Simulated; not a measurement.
## Volume per atom (Å³) in related cells

A. Cr (bcc, Im-3m)
B. Cr (bcc, Im-3m), antiparallel moments
C. Fe (bcc, Im-3m)
D. Fe (bcc, Im-3m), parallel moments
E. Co (hcp, P6₃/mmc)
F. Co (hcp, P6₃/mmc), parallel moments
G. Ni (fcc, Fm-3m)

Computed with an electronic-structure code (plane waves, PAW), its PAW set soft_1. Each column's cells are at rest at that level. The structures are the rest points that the relaxations reached, not proven lowest. A, C, E and G were run without magnetic moments, though real Fe, Co and Ni are ferromagnets.

| system | PBE |
|---|---|
| A | 11.56 |
| B | 11.75 |
| C | 10.53 |
| D | 11.35 |
| E | 10.36 |
| F | 10.87 |
| G | 10.86 |

With PBE the value is lowest for E and highest for B.

The program is a code for electronic structure.
